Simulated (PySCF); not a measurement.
**One shape, several levels: C4H10O (tert-butanol)**

Wanted: a comparison of 5 runs (HF/def2-SVP, B3LYP/6-31G*, PBE/6-311G**, PBE/def2-TZVP) of C4H10O (tert-butanol). The job is set up through a Python script.

The calculation is run with PySCF 2.14.0.

## 1. Starting point

The species is C4H10O (15 atoms), meant as a singlet with charge 0. As SMILES, `CC(C)(C)O`. The coordinates come from a PBE0-D4/def2-TZVP relaxation. This is one conformer, not always the lowest.

Bond lengths: C1–C2 1.523 Å, C2–C3 1.517 Å, C2–C4 1.523 Å, C2–O5 1.427 Å, C1–H6 1.092 Å, C1–H7 1.095 Å, C1–H8 1.093 Å, C3–H9 1.092 Å, C3–H10 1.092 Å, C3–H11 1.092 Å, C4–H12 1.093 Å, C4–H13 1.092 Å, C4–H14 1.095 Å, O5–H15 0.961 Å. Some angles: C1–C2–C3 110.7°, C1–C2–C4 110.7°, C1–C2–O5 109.7°, C3–C2–C4 110.7°, C3–C2–O5 105.2°, C4–C2–O5 109.7°, C2–C1–H6 110.2°, C2–C1–H7 110.7°, C2–C1–H8 111.3°, C2–C3–H9 110.2°.

## 2. Energy and forces at HF/def2-SVP (run 1)

File mol.xyz:

```xyz
15

C     -1.254380     0.485460     0.515850
C      0.134150     0.198260    -0.039330
C      1.035780    -0.375180     1.037960
C      0.052220    -0.744500    -1.232350
O      0.755610     1.419980    -0.434420
H     -1.189120     1.187530     1.349430
H     -1.895670     0.925380    -0.254460
H     -1.737860    -0.429160     0.867740
H      1.114270     0.322200     1.874210
H      2.037640    -0.545880     0.639260
H      0.641020    -1.323090     1.409060
H     -0.380770    -1.706820    -0.948470
H      1.048330    -0.918860    -1.643920
H     -0.575280    -0.317090    -2.020820
H      0.214050     1.821750    -1.119730
```

File calc.py:

```python
# CC(C)(C)O
import pyscf.grad
from pyscf import gto, scf

molecule = gto.M(
    atom='mol.xyz',
    verbose=4,
    max_memory=1860,
    basis='def2-svp',
)

mf = scf.RHF(molecule)
mf.conv_tol = 1e-10
mf.kernel()
if not mf.converged:
    mf = mf.newton().run(mf.mo_coeff, mf.mo_occ)

etot = mf.e_tot
print(f'total energy: {etot:.8f} hartree')
grad = mf.Gradients().kernel()
mf.analyze()
```

On the command line:

```console
$ OMP_NUM_THREADS=1 python calc.py
```

What it wrote:

```text
PySCF version 2.14.0

[... 87 lines left out ...]
Two-electron Coulomb Energy =          311.837889103437021
[... 12 lines left out ...]
MO #10  energy= -0.765941751305703 occ= 2
[... 10 lines left out ...]
MO #21  energy= -0.431426535038955 occ= 2
[... 10 lines left out ...]
MO #32  energy= 0.355793575948841  occ= 0
[... 10 lines left out ...]
MO #43  energy= 0.789481503930512  occ= 0
[... 10 lines left out ...]
MO #54  energy= 0.967421478308197  occ= 0
[... 10 lines left out ...]
MO #65  energy= 1.44975889800046   occ= 0
[... 10 lines left out ...]
MO #76  energy= 1.9050518895947    occ= 0
[... 10 lines left out ...]
MO #87  energy= 2.19056871386032   occ= 0
[... 10 lines left out ...]
MO #98  energy= 2.68377795713278   occ= 0
[... 10 lines left out ...]
MO #109 energy= 3.20448690163784   occ= 0
[... 10 lines left out ...]
MO #120 energy= 4.20776177303691   occ= 0
[... 99 lines left out ...]
pop of  10 H 2px          0.00017
pop of  10 H 2py          0.00138
pop of  10 H 2pz          0.00033
pop of  11 H 1s           0.91373
pop of  11 H 2s           0.00695
pop of  11 H 2px          0.00027
pop of  11 H 2py          0.00149
pop of  11 H 2pz          0.00010
pop of  12 H 1s           0.90736
pop of  12 H 2s           0.00833
pop of  12 H 2px          0.00141
pop of  12 H 2py          0.00007
pop of  12 H 2pz          0.00033
pop of  13 H 1s           0.92372
pop of  13 H 2s           0.00685
pop of  13 H 2px          0.00054
pop of  13 H 2py          0.00018
pop of  13 H 2pz          0.00107
pop of  14 H 1s           0.67521
pop of  14 H 2s           0.01366
pop of  14 H 2px          0.00149
pop of  14 H 2py          0.00179
pop of  14 H 2pz          0.00226
 ** Mulliken atomic charges  **
charge of    0C =     -0.24839
charge of    1C =      0.30626
charge of    2C =     -0.23629
charge of    3C =     -0.24838
charge of    4O =     -0.57190
charge of    5H =      0.08249
charge of    6H =      0.06762
charge of    7H =      0.07749
charge of    8H =      0.08250
charge of    9H =      0.08253
charge of   10H =      0.07288
charge of   11H =      0.07745
charge of   12H =      0.08250
charge of   13H =      0.06764
charge of   14H =      0.30559
Dipole moment(X, Y, Z, Debye): -1.45058, -0.71933, -0.57447
```

Wall time 41 s (1 thread of Intel Xeon at 2.50GHz (Skylake/Cascade Lake), shared host); peak memory 0.32 GiB.

## 3. Energy and gradient at B3LYP/6-31G(d) (spherical functions) (run 2)

File geometry.xyz:

```xyz
15
C4H10O
C     -1.254380     0.485460     0.515850
C      0.134150     0.198260    -0.039330
C      1.035780    -0.375180     1.037960
C      0.052220    -0.744500    -1.232350
O      0.755610     1.419980    -0.434420
H     -1.189120     1.187530     1.349430
H     -1.895670     0.925380    -0.254460
H     -1.737860    -0.429160     0.867740
H      1.114270     0.322200     1.874210
H      2.037640    -0.545880     0.639260
H      0.641020    -1.323090     1.409060
H     -0.380770    -1.706820    -0.948470
H      1.048330    -0.918860    -1.643920
H     -0.575280    -0.317090    -2.020820
H      0.214050     1.821750    -1.119730
```

File input.py:

```python
# CC(C)(C)O
from pyscf import gto, dft

system = gto.Mole()
system.atom = 'geometry.xyz'
system.spin = 0
system.basis = '6-31g*'
system.charge = 0
system.verbose = 3
system.max_memory = 1860
system.build()

calc0 = dft.RKS(system)
calc0.xc = 'b3lyp'
calc0.conv_tol = 1e-10
calc0.grids.level = 5
calc0.kernel()
if not calc0.converged:
    calc0 = calc0.newton().run(calc0.mo_coeff, calc0.mo_occ)

etot = calc0.e_tot
print('E = %.10f Eh' % etot)
grad = calc0.nuc_grad_method().kernel()
calc0.analyze()
```

On the command line:

```console
$ OMP_NUM_THREADS=1 python input.py
```

What it wrote:

```text
converged SCF energy = -233.66613761362
[... 11 lines left out ...]
MO #2   energy= -10.2298205812364  occ= 2
[... 7 lines left out ...]
MO #10  energy= -0.565443746885171 occ= 2
[... 7 lines left out ...]
MO #18  energy= -0.349142596384681 occ= 2
[... 7 lines left out ...]
MO #26  energy= 0.162099322734194  occ= 0
[... 7 lines left out ...]
MO #34  energy= 0.261889316089076  occ= 0
[... 7 lines left out ...]
MO #42  energy= 0.658031399929265  occ= 0
[... 7 lines left out ...]
MO #50  energy= 0.897776254198243  occ= 0
[... 7 lines left out ...]
MO #58  energy= 0.99322652232682   occ= 0
[... 7 lines left out ...]
MO #66  energy= 1.60071212739635   occ= 0
[... 7 lines left out ...]
MO #74  energy= 1.93699838180308   occ= 0
[... 7 lines left out ...]
MO #82  energy= 2.27031533244785   occ= 0
[... 7 lines left out ...]
MO #90  energy= 2.91329109756678   occ= 0
[... 16 lines left out ...]
Dipole moment(X, Y, Z, Debye): -1.26015, -0.53084, -0.56494
```

It took 95 s on 1 thread of Intel Xeon at 2.50GHz (Skylake/Cascade Lake), shared host; peak memory 0.93 GiB.

Runs 3 to 4 aren't shown in full; the table further down has their settings and results.

## 4. Energy and forces at PBE/def2-TZVP (run 5)

File run.py:

```python
from pyscf import gto, dft

mol = gto.M(
    atom='''
C   -1.254380   0.485460   0.515850
C    0.134150   0.198260  -0.039330
C    1.035780  -0.375180   1.037960
C    0.052220  -0.744500  -1.232350
O    0.755610   1.419980  -0.434420
H   -1.189120   1.187530   1.349430
H   -1.895670   0.925380  -0.254460
H   -1.737860  -0.429160   0.867740
H    1.114270   0.322200   1.874210
H    2.037640  -0.545880   0.639260
H    0.641020  -1.323090   1.409060
H   -0.380770  -1.706820  -0.948470
H    1.048330  -0.918860  -1.643920
H   -0.575280  -0.317090  -2.020820
H    0.214050   1.821750  -1.119730
''',
    basis='def2-tzvp',
    spin=0,
    max_memory=1860,
    verbose=4,
)

mf = dft.RKS(mol, xc='pbe')
mf.conv_tol = 1e-10
mf.grids.level = 5
mf.kernel()
if not mf.converged:
    mf = mf.newton().run(mf.mo_coeff, mf.mo_occ)

energy = mf.e_tot
print('Final energy', energy)
grad = mf.nuc_grad_method().kernel()
dip = mf.dip_moment()
pop, q = mf.mulliken_pop()
```

On the command line:

```console
$ OMP_NUM_THREADS=1 python run.py
```

What it wrote:

```text
PySCF version 2.14.0

[... 88 lines left out ...]
converged SCF energy = -233.453829737895
Final energy -233.4538297378949
[... 12 lines left out ...]
Dipole moment(X, Y, Z, Debye): -1.23708, -0.58520, -0.50966
[... 192 lines left out ...]
pop of  11 H 1s           0.27554
pop of  11 H 2s           0.47018
pop of  11 H 3s           0.12945
pop of  11 H 2px          0.00581
pop of  11 H 2py          0.01042
pop of  11 H 2pz          0.00496
pop of  12 H 1s           0.27565
pop of  12 H 2s           0.46646
pop of  12 H 3s           0.11401
pop of  12 H 2px          0.01043
pop of  12 H 2py          0.00483
pop of  12 H 2pz          0.00591
pop of  13 H 1s           0.27575
pop of  13 H 2s           0.47330
pop of  13 H 3s           0.12840
pop of  13 H 2px          0.00691
pop of  13 H 2py          0.00533
pop of  13 H 2pz          0.00883
pop of  14 H 1s           0.26590
pop of  14 H 2s           0.34621
pop of  14 H 3s           0.05805
pop of  14 H 2px          0.01534
pop of  14 H 2py          0.01448
pop of  14 H 2pz          0.01869
 ** Mulliken atomic charges  **
charge of    0C =     -0.35182
charge of    1C =      0.15194
charge of    2C =     -0.31235
charge of    3C =     -0.35157
charge of    4O =     -0.40446
charge of    5H =      0.12277
charge of    6H =      0.10154
charge of    7H =      0.10368
charge of    8H =      0.11453
charge of    9H =      0.11457
charge of   10H =      0.10200
charge of   11H =      0.10365
charge of   12H =      0.12271
charge of   13H =      0.10149
charge of   14H =      0.28132
```

Wall time 11 min (1 thread of Intel Xeon at 2.50GHz (Skylake/Cascade Lake), shared host); peak memory 1.8 GiB.

## 5. All runs side by side

```csv
run,level,integration grid,Cartesian functions,energy (Eh),dipole moment (D),HOMO energy (eV),LUMO energy (eV),wall time
1,HF/def2-SVP,–,no,-231.988987,1.72,-11.74,4.35,41 s
2,B3LYP/6-31G* (spherical functions),5,no,-233.666138,1.48,-7.05,1.84,95 s
3,B3LYP/6-31G* (Cartesian functions),5,yes,-233.670357,1.49,-7.06,1.82,98 s
4,PBE/6-311G**,5,no,-233.426765,1.41,-5.91,0.25,3.2 min
5,PBE/def2-TZVP,5,no,-233.453830,1.46,-6.09,0.01,11 min
```

## 6. Outcome

| quantity | value |
| --- | --- |
| run 5: total energy | -233.45383 Eh |
| run 5: dipole moment | 1.46 D |
| run 5: HOMO energy | -6.09 eV |
| run 5: LUMO energy | 0.01 eV |
| run 5: HOMO–LUMO gap | 6.10 eV |
| run 5: largest force on an atom | 0.738 eV/Å |

In words: The dipole moment (its size) runs from 1.41 D (PBE/6-311G**) to 1.72 D (HF/def2-SVP). The two ends differ in method and basis. The HOMO–LUMO gap runs from 6.10 eV (PBE/def2-TZVP) to 16.09 eV (HF/def2-SVP). Totals of different functionals can't be ranked against each other. All runs together took 18 min, the longest 11 min.
